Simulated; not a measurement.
Diatomic NO, multiplicity 2 (the spin of the measured ground state).

```tsv
level	bond energy D_e (kcal/mol)
SVWN5/def2-TZVPP	198.52
PBE/def2-TZVPP	172.11
r2SCAN/def2-TZVPP	152.10
B97M-V/def2-TZVPP	150.78
B3LYP/def2-TZVPP	154.98
PBE0/def2-TZVPP	153.23
BHLYP/def2-TZVPP	132.70
CAM-B3LYP/def2-TZVPP	155.17
wB97X-V/def2-TZVPP	157.12
wB97M-V/def2-TZVPP	154.64
B2PLYP/def2-TZVPP	153.39
```

The rows run from 132.70 (BHLYP/def2-TZVPP) to 198.52 kcal/mol (SVWN5/def2-TZVPP). The 11 functionals in def2-TZVPP without D3 or D4 span 65.82, from BHLYP to SVWN5.

D_e counts from the fitted minimum to each atom's lowest state at the same level, without counterpoise.

Cores are frozen in the correlated methods.

The values were computed with Gaussian orbitals.
